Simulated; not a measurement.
Molecular dynamics of C$_{2}$H$_{7}$B

Input:

```yaml
crystal:
  periodic: [false, false, false]
  atoms:
    - { symbol: B, position_ang: [-0.062588, -0.103916, 0.041366] }
    - { symbol: C, position_ang: [-0.008542, 0.055961, 1.596967] }
    - { symbol: H, position_ang: [-0.981052, 0.03589, 2.098215] }
    - { symbol: H, position_ang: [0.66378, -0.66407, 2.076353] }
    - { symbol: H, position_ang: [0.439263, 1.043331, 1.795852] }
    - { symbol: H, position_ang: [0.965944, -0.330133, -0.539581] }
    - { symbol: C, position_ang: [-1.375336, 0.008953, -0.802204] }
    - { symbol: H, position_ang: [-1.656529, -1.021055, -1.078466] }
    - { symbol: H, position_ang: [-2.228837, 0.44373, -0.273123] }
    - { symbol: H, position_ang: [-1.230701, 0.531309, -1.754579] }
basis:
  gaussian: { orbitals: "6-31G*" }
hamiltonian:
  xc: cam_b3lyp
md:
  timestep: 1.0
  n_steps: 150
  ensemble: nve
  temperature: 50.0
  initial_velocities: maxwell_boltzmann
  seed: 618864
```

Run as:

```bash
$ dft run input.yaml --threads 1 --pin off --max-ram 2048MiB --backend cpu --events-out ev --progress --plain --runs-dir out
```

It starts from a relaxed structure.

Output, in part (one step line in 6, the closing report, with atoms numbered from 0):

```
md step     0: t =     0.00 fs  T =    50.0 K  F+E_penalty+E_count = -2862.52401255 eV  E_kin = 0.051704 eV  conserved = -2862.47230855 eV  (23 SCF iters)
md step     6: t =     6.00 fs  T =    15.1 K  F+E_penalty+E_count = -2862.48708779 eV  E_kin = 0.015613 eV  conserved = -2862.47147467 eV  (24 SCF iters)
md step    12: t =    12.00 fs  T =    38.5 K  F+E_penalty+E_count = -2862.51145303 eV  E_kin = 0.039818 eV  conserved = -2862.47163512 eV  (23 SCF iters)
md step    18: t =    18.00 fs  T =     7.8 K  F+E_penalty+E_count = -2862.47877906 eV  E_kin = 0.008061 eV  conserved = -2862.47071770 eV  (25 SCF iters)
md step    24: t =    24.00 fs  T =    31.6 K  F+E_penalty+E_count = -2862.50377831 eV  E_kin = 0.032716 eV  conserved = -2862.47106234 eV  (25 SCF iters)
md step    30: t =    30.00 fs  T =    15.8 K  F+E_penalty+E_count = -2862.48736138 eV  E_kin = 0.016390 eV  conserved = -2862.47097152 eV  (22 SCF iters)
md step    36: t =    36.00 fs  T =    30.6 K  F+E_penalty+E_count = -2862.50318060 eV  E_kin = 0.031662 eV  conserved = -2862.47151841 eV  (24 SCF iters)
md step    42: t =    42.00 fs  T =    24.6 K  F+E_penalty+E_count = -2862.49707510 eV  E_kin = 0.025437 eV  conserved = -2862.47163813 eV  (25 SCF iters)
md step    48: t =    48.00 fs  T =    28.7 K  F+E_penalty+E_count = -2862.50136996 eV  E_kin = 0.029670 eV  conserved = -2862.47169961 eV  (24 SCF iters)
md step    54: t =    54.00 fs  T =    29.3 K  F+E_penalty+E_count = -2862.50180804 eV  E_kin = 0.030310 eV  conserved = -2862.47149840 eV  (24 SCF iters)
md step    60: t =    60.00 fs  T =    21.3 K  F+E_penalty+E_count = -2862.49321439 eV  E_kin = 0.022051 eV  conserved = -2862.47116339 eV  (25 SCF iters)
md step    66: t =    66.00 fs  T =    26.3 K  F+E_penalty+E_count = -2862.49848865 eV  E_kin = 0.027155 eV  conserved = -2862.47133326 eV  (25 SCF iters)
md step    72: t =    72.00 fs  T =    17.9 K  F+E_penalty+E_count = -2862.48964493 eV  E_kin = 0.018474 eV  conserved = -2862.47117092 eV  (24 SCF iters)
md step    78: t =    78.00 fs  T =    27.5 K  F+E_penalty+E_count = -2862.49987348 eV  E_kin = 0.028448 eV  conserved = -2862.47142539 eV  (24 SCF iters)
md step    84: t =    84.00 fs  T =    22.5 K  F+E_penalty+E_count = -2862.49451592 eV  E_kin = 0.023240 eV  conserved = -2862.47127608 eV  (24 SCF iters)
md step    90: t =    90.00 fs  T =    23.1 K  F+E_penalty+E_count = -2862.49507466 eV  E_kin = 0.023871 eV  conserved = -2862.47120389 eV  (24 SCF iters)
md step    96: t =    96.00 fs  T =    22.7 K  F+E_penalty+E_count = -2862.49452616 eV  E_kin = 0.023456 eV  conserved = -2862.47107033 eV  (23 SCF iters)
md step   102: t =   102.00 fs  T =    18.6 K  F+E_penalty+E_count = -2862.49036649 eV  E_kin = 0.019186 eV  conserved = -2862.47118073 eV  (24 SCF iters)
md step   108: t =   108.00 fs  T =    33.2 K  F+E_penalty+E_count = -2862.50589595 eV  E_kin = 0.034284 eV  conserved = -2862.47161221 eV  (24 SCF iters)
md step   114: t =   114.00 fs  T =    20.8 K  F+E_penalty+E_count = -2862.49307804 eV  E_kin = 0.021490 eV  conserved = -2862.47158804 eV  (25 SCF iters)
md step   120: t =   120.00 fs  T =    40.4 K  F+E_penalty+E_count = -2862.51384511 eV  E_kin = 0.041796 eV  conserved = -2862.47204886 eV  (25 SCF iters)
md step   126: t =   126.00 fs  T =    14.5 K  F+E_penalty+E_count = -2862.48631924 eV  E_kin = 0.014946 eV  conserved = -2862.47137280 eV  (25 SCF iters)
md step   132: t =   132.00 fs  T =    35.4 K  F+E_penalty+E_count = -2862.50812587 eV  E_kin = 0.036648 eV  conserved = -2862.47147783 eV  (25 SCF iters)
md step   138: t =   138.00 fs  T =     7.8 K  F+E_penalty+E_count = -2862.47874445 eV  E_kin = 0.008099 eV  conserved = -2862.47064552 eV  (25 SCF iters)
md step   144: t =   144.00 fs  T =    33.4 K  F+E_penalty+E_count = -2862.50568316 eV  E_kin = 0.034559 eV  conserved = -2862.47112411 eV  (24 SCF iters)
md step   150: t =   150.00 fs  T =    12.8 K  F+E_penalty+E_count = -2862.48418950 eV  E_kin = 0.013230 eV  conserved = -2862.47095942 eV  (23 SCF iters)
Total energy: -2862.48427906 eV, -105.1943569941 hartree
Atom 0 at    -0.064726    -0.123067     0.040306 Å, force     0.308363     0.013352     0.038410 eV/Å
Atom 1 at    -0.005958     0.061065     1.588326 Å, force    -0.027502     0.342475     0.841892 eV/Å
Atom 2 at    -0.973217    -0.040534     2.107479 Å, force     0.115477     0.096634    -0.210178 eV/Å
Atom 3 at     0.709485    -0.579743     2.120235 Å, force     0.033474    -0.072972    -0.251024 eV/Å
Atom 4 at     0.357150     1.093006     1.822446 Å, force    -0.221332    -0.391614    -0.308238 eV/Å
Atom 5 at     0.963271    -0.386164    -0.537294 Å, force    -0.133158     0.036124     0.013248 eV/Å
Atom 6 at    -1.370938     0.013120    -0.798567 Å, force    -0.056078     0.351649    -0.433810 eV/Å
Atom 7 at    -1.678437    -0.996686    -1.093961 Å, force     0.083956    -0.139348    -0.247374 eV/Å
Atom 8 at    -2.233210     0.440338    -0.301438 Å, force    -0.217904     0.154836     0.472154 eV/Å
Atom 9 at    -1.233444     0.603699    -1.721806 Å, force     0.114704    -0.391136     0.084920 eV/Å
Dipole moment:    -0.081096     0.026082     0.046561 e Å
```

All steps were run. The conserved energy stayed within 0.18 meV per atom of its start (net change 0.14 meV per atom), so the integration is sound. Over the second half the temperature averaged 0.50 of the 50 K drawn at the start: a run that starts near a minimum puts about half its kinetic energy into the potential. A run of 0.15 ps of so small a system gives no equilibrium averages.

The same pairs are bonded in the first frame and the last. Pairs count as bonded within 1.25 times the sum of covalent radii (0.12 Å more for H–H).

Last frame:

```xyz
10
Properties=species:S:1:pos:R:3
B -0.065 -0.123 0.040
C -0.006 0.061 1.588
H -0.973 -0.041 2.107
H 0.710 -0.580 2.120
H 0.357 1.093 1.822
H 0.963 -0.386 -0.537
C -1.371 0.013 -0.799
H -1.678 -0.997 -1.094
H -2.233 0.440 -0.301
H -1.233 0.604 -1.722
```

Run time: 4.1 min on 1 thread of Arm Neoverse V2, with other jobs on the host, peak memory 0.12 GiB.
